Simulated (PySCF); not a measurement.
# C4H5F (SMILES FC1C=CC1) at 5 levels

Aim: a comparison of 5 runs (HF/3-21G, HF/def2-SVP, B3LYP/6-31G*, B2PLYP/def2-TZVP, MP2/def2-SVPD) of C4H5F. 

The results are computed with PySCF 2.14.0.

**1. The molecule**

The species is C4H5F (10 atoms), meant as a singlet with charge 0. SMILES: `FC1C=CC1`. Geometry: relaxed at PBE0-D4/def2-TZVP.

Bond lengths: F1–C2 1.379 Å, C2–C3 1.501 Å, C3–C4 1.334 Å, C2–C5 1.551 Å, C4–C5 1.510 Å, C2–H6 1.094 Å, C3–H7 1.083 Å, C4–H8 1.084 Å, C5–H9 1.092 Å, C5–H10 1.094 Å. Some angles: F1–C2–C3 116.8°, F1–C2–C5 115.4°, C3–C2–C5 87.0°, C2–C3–C4 93.0°, C3–C4–C5 95.1°, C2–C5–C4 84.6°, F1–C2–H6 107.2°, C3–C2–H6 115.3°, C5–C2–H6 114.4°, C2–C3–H7 132.4°.

**2. Energy and gradient at HF/3-21G (run 1)**

Contents of mol.xyz:

```xyz
10

F     -1.769600     0.700100    -0.818600
C     -0.413300     0.550200    -0.621900
C      0.144700    -0.833800    -0.783300
C      0.626600    -0.860300     0.460700
C      0.040300     0.472600     0.859200
H      0.087300     1.327500    -1.207400
H      0.187300    -1.509900    -1.627800
H      1.256300    -1.560800     0.996900
H     -0.807800     0.415100     1.544000
H      0.731300     1.248100     1.201100
```

Contents of input.py:

```python
# FC1C=CC1
from pyscf import gto, scf

mol = gto.M(
    atom='mol.xyz',
    basis='3-21g',
    max_memory=1860,
    charge=0,
    verbose=4,
)

myscf = scf.RHF(mol)
myscf.conv_tol = 1e-10
myscf.kernel()
if not myscf.converged:
    myscf = myscf.newton().run(myscf.mo_coeff, myscf.mo_occ)

e_tot = myscf.e_tot
print(f'total energy: {e_tot:.8f} hartree')
grad = myscf.nuc_grad_method().kernel()
myscf.analyze()
```

Command:

```sh
$ OMP_NUM_THREADS=1 python input.py
```

The log of the run:

```text
PySCF version 2.14.0

[... 80 lines left out ...]
Total Energy =                        -252.347044519788795
[... 7 lines left out ...]
MO #1   energy= -26.1257194719658  occ= 2
[... 5 lines left out ...]
MO #7   energy= -1.18443105749082  occ= 2
[... 5 lines left out ...]
MO #13  energy= -0.649618355068244 occ= 2
[... 5 lines left out ...]
MO #19  energy= -0.376016574066743 occ= 2
[... 5 lines left out ...]
MO #25  energy= 0.348166183228033  occ= 0
[... 5 lines left out ...]
MO #31  energy= 0.904742291097626  occ= 0
[... 5 lines left out ...]
MO #37  energy= 1.04065436875793   occ= 0
[... 5 lines left out ...]
MO #43  energy= 1.3174670965902    occ= 0
[... 5 lines left out ...]
MO #49  energy= 2.00490362753182   occ= 0
[... 5 lines left out ...]
MO #55  energy= 4.15464204332013   occ= 0
[... 29 lines left out ...]
pop of  3 C 1s            1.99974
pop of  3 C 2s            0.99960
pop of  3 C 3s            0.00190
pop of  3 C 2px           1.00214
pop of  3 C 2py           1.00975
pop of  3 C 2pz           1.05528
pop of  3 C 3px           0.00378
pop of  3 C 3py           0.00390
pop of  3 C 3pz           0.00681
pop of  4 C 1s            1.99967
pop of  4 C 2s            1.00578
pop of  4 C 3s            0.00104
pop of  4 C 2px           1.10025
pop of  4 C 2py           1.03737
pop of  4 C 2pz           1.03286
pop of  4 C 3px           0.00143
pop of  4 C 3py           0.00281
pop of  4 C 3pz           0.00362
pop of  5 H 1s            0.89444
pop of  5 H 2s            0.01192
pop of  6 H 1s            0.87682
pop of  6 H 2s            0.01173
pop of  7 H 1s            0.87960
pop of  7 H 2s            0.01179
pop of  8 H 1s            0.87895
pop of  8 H 2s            0.01122
pop of  9 H 1s            0.89816
pop of  9 H 2s            0.00970
 ** Mulliken atomic charges  **
charge of    0F =     -0.32902
charge of    1C =      0.22374
charge of    2C =     -0.14269
charge of    3C =     -0.08289
charge of    4C =     -0.18482
charge of    5H =      0.09364
charge of    6H =      0.11145
charge of    7H =      0.10861
charge of    8H =      0.10984
charge of    9H =      0.09214
Dipole moment(X, Y, Z, Debye):  2.19278, -0.34851,  0.55426
```

Run time: 3.3 s. Hardware: 1 thread of Intel Xeon at 2.70GHz, shared host; peak memory 0.13 GiB.

**3. Energy and gradient at HF/def2-SVP (run 2)**

Contents of geometry.xyz:

```xyz
10
C4H5F
F     -1.769600     0.700100    -0.818600
C     -0.413300     0.550200    -0.621900
C      0.144700    -0.833800    -0.783300
C      0.626600    -0.860300     0.460700
C      0.040300     0.472600     0.859200
H      0.087300     1.327500    -1.207400
H      0.187300    -1.509900    -1.627800
H      1.256300    -1.560800     0.996900
H     -0.807800     0.415100     1.544000
H      0.731300     1.248100     1.201100
```

Contents of job.py:

```python
from pyscf import gto

mol = gto.Mole()
mol.atom = 'geometry.xyz'
mol.basis = 'def2-svp'
mol.max_memory = 1860
mol.spin = 0
mol.charge = 0
mol.verbose = 3
mol.build()

mf = mol.RHF()
mf.conv_tol = 1e-10
mf.kernel()
if not mf.converged:
    mf = mf.newton().run(mf.mo_coeff, mf.mo_occ)

e_final = mf.e_tot
print('E = %.10f Eh' % e_final)
grad = mf.nuc_grad_method().kernel()
mf.analyze()
```

Command:

```sh
$ OMP_NUM_THREADS=1 python job.py
```

The log of the run:

```text
converged SCF energy = -253.559709259583
[... 16 lines left out ...]
MO #7   energy= -1.16431325580398  occ= 2
[... 7 lines left out ...]
MO #15  energy= -0.570459004833191 occ= 2
[... 7 lines left out ...]
MO #23  energy= 0.224123471163775  occ= 0
[... 7 lines left out ...]
MO #31  energy= 0.561990268712638  occ= 0
[... 7 lines left out ...]
MO #39  energy= 0.826629865623889  occ= 0
[... 7 lines left out ...]
MO #47  energy= 0.975625188731932  occ= 0
[... 7 lines left out ...]
MO #55  energy= 1.6109722910335    occ= 0
[... 7 lines left out ...]
MO #63  energy= 1.99458595184403   occ= 0
[... 7 lines left out ...]
MO #71  energy= 2.25819904610887   occ= 0
[... 7 lines left out ...]
MO #79  energy= 2.70456322287478   occ= 0
[... 7 lines left out ...]
MO #87  energy= 3.22543203283133   occ= 0
[... 7 lines left out ...]
MO #95  energy= 4.21753345328364   occ= 0
[... 11 lines left out ...]
Dipole moment(X, Y, Z, Debye):  2.12485, -0.36535,  0.55006
```

Wall time 16 s (1 thread of Intel Xeon at 2.70GHz, shared host); peak memory 0.2 GiB.

Runs 3 to 4 aren't shown in full; the table further down has their settings and results.

**4. Energy and gradient at MP2/def2-SVPD (run 5)**

Contents of input.py:

```python
import pyscf.grad
from pyscf import gto, scf, mp

mol = gto.M(
    atom='''
F     -1.769600     0.700100    -0.818600
C     -0.413300     0.550200    -0.621900
C      0.144700    -0.833800    -0.783300
C      0.626600    -0.860300     0.460700
C      0.040300     0.472600     0.859200
H      0.087300     1.327500    -1.207400
H      0.187300    -1.509900    -1.627800
H      1.256300    -1.560800     0.996900
H     -0.807800     0.415100     1.544000
H      0.731300     1.248100     1.201100
''',
    verbose=4,
    basis='def2-svpd',
    charge=0,
    max_memory=1860,
)

mf = scf.RHF(mol)
mf.conv_tol = 1e-10
mf.kernel()
if not mf.converged:
    mf = mf.newton().run(mf.mo_coeff, mf.mo_occ)

pt = mp.MP2(mf, frozen=5).run()
etot = pt.e_tot
print(f'total energy: {etot:.8f} hartree')
grad = pt.Gradients().kernel()
dip = mf.dip_moment()
pop, q = mf.mulliken_pop()
```

Command:

```sh
$ OMP_NUM_THREADS=1 python input.py
```

The log of the run:

```text
PySCF version 2.14.0

[... 68 lines left out ...]
converged SCF energy = -253.573959049049
[... 8 lines left out ...]
total energy: -254.31854279 hartree
[... 8 lines left out ...]
Dipole moment(X, Y, Z, Debye):  2.15740, -0.40552,  0.60533
[... 115 lines left out ...]
pop of  6 H 2py           0.00963
pop of  6 H 2pz           0.01303
pop of  6 H 3px           0.05008
pop of  6 H 3py           0.04534
pop of  6 H 3pz           0.01070
pop of  7 H 1s            0.76679
pop of  7 H 2s            0.34490
pop of  7 H 2px           0.00921
pop of  7 H 2py           0.01003
pop of  7 H 2pz           0.00686
pop of  7 H 3px           0.05221
pop of  7 H 3py           0.05027
pop of  7 H 3pz           0.02311
pop of  8 H 1s            0.76445
pop of  8 H 2s            0.12877
pop of  8 H 2px           0.01239
pop of  8 H 2py           0.00306
pop of  8 H 2pz           0.00876
pop of  8 H 3px           0.00176
pop of  8 H 3py          -0.00173
pop of  8 H 3pz           0.02069
pop of  9 H 1s            0.76823
pop of  9 H 2s            0.17379
pop of  9 H 2px           0.00920
pop of  9 H 2py           0.01032
pop of  9 H 2pz           0.00426
pop of  9 H 3px          -0.00794
pop of  9 H 3py           0.02356
pop of  9 H 3pz           0.00667
 ** Mulliken atomic charges  **
charge of    0F =     -0.67714
charge of    1C =      0.76918
charge of    2C =      0.08024
charge of    3C =      0.10932
charge of    4C =      0.17686
charge of    5H =     -0.06952
charge of    6H =     -0.19932
charge of    7H =     -0.26339
charge of    8H =      0.06185
charge of    9H =      0.01191
```

Run time: 87 s. Hardware: 1 thread of Intel Xeon at 2.70GHz, shared host; peak memory 1.9 GiB.

**5. All runs side by side**

```csv
run,level,integration grid,task,energy (Eh),dipole moment (D) of the reference,HOMO energy (eV),LUMO energy (eV),wall time
1,HF/3-21G,–,gradient,-252.347045,2.29,-10.23,4.38,3.3 s
2,HF/def2-SVP,–,gradient,-253.559709,2.23,-10.27,4.09,16 s
3,B3LYP/6-31G* (spherical functions),5,gradient,-255.200095,1.75,-7.21,0.16,48 s
4,B2PLYP/def2-TZVP,5,energy,-255.110254,2.07,-8.66,1.31,95 s
5,MP2/def2-SVPD,–,gradient,-254.318543,2.28,-10.28,2.85,87 s
```

**6. Summary of results**

| quantity | value |
| --- | --- |
| run 5: total energy | -254.31854 Eh |
| run 5: dipole moment (Hartree–Fock density) | 2.28 D |
| run 5: HOMO energy (Hartree–Fock orbitals) | -10.28 eV |
| run 5: LUMO energy (Hartree–Fock orbitals) | 2.85 eV |
| run 5: HOMO–LUMO gap (Hartree–Fock orbitals) | 13.14 eV |
| run 5: correlation energy (5 core orbitals frozen) | -744.6 mEh |
| run 5: largest force on an atom | 1.103 eV/Å |

In words: Over runs 1, 2, 3, 4 the dipole moment (its size) runs from 1.75 D (B3LYP/6-31G*) to 2.29 D (HF/3-21G). The two ends differ in method and basis. Over runs 1, 2, 3, 4 the HOMO–LUMO gap runs from 7.37 eV (B3LYP/6-31G*) to 14.61 eV (HF/3-21G). Totals of different functionals can't be ranked against each other. All runs together took 4.2 min, the longest 95 s.
